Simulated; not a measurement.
## Which isomer of CH5AlS gives these data?

These gas-phase data were calculated for one isomer of CH5AlS at B3LYP-D3(BJ)/def2-SVP (harmonic, unscaled wavenumbers; equilibrium rotational constants with average atomic masses):

```
rotational constants            : 18.58, 3.296, 2.849 GHz
all wavenumbers above 1500 cm⁻¹ : 3120, 3094, 3016, 2673, 1935
```

Candidates:

(1) `[CH3][AlH][SH]`, a singlet
(2) `C[S][AlH2]`, a singlet

Q: Which structure fits?

A: Candidate (1). The band at 2673 cm⁻¹ lies where the S–H stretch is expected; (2) has no mode between 2500 and 2800 cm⁻¹.

The same quantities for all candidates:

```tsv
	rotational constants (GHz)	wavenumbers above 1500 cm⁻¹	E above the lowest, B3LYP-D3(BJ)/def2-SVP (kcal/mol)
(1)	18.58, 3.296, 2.849	3120, 3094, 3016, 2673, 1935	0.0
(2)	15.39, 4.119, 3.318	3154, 3153, 3048, 1959, 1932	15.0
```

Harmonic stretches to hydrogen usually lie a few per cent above observed fundamentals. Each candidate is one conformer. Programs: an electronic-structure code.

Timing: 4 timed runs behind this (inputs of 8 atoms) took 21 to 76 s of wall time each, on one thread of Arm Neoverse V1. The hosts were shared, so the times are rough. The program was a development build.
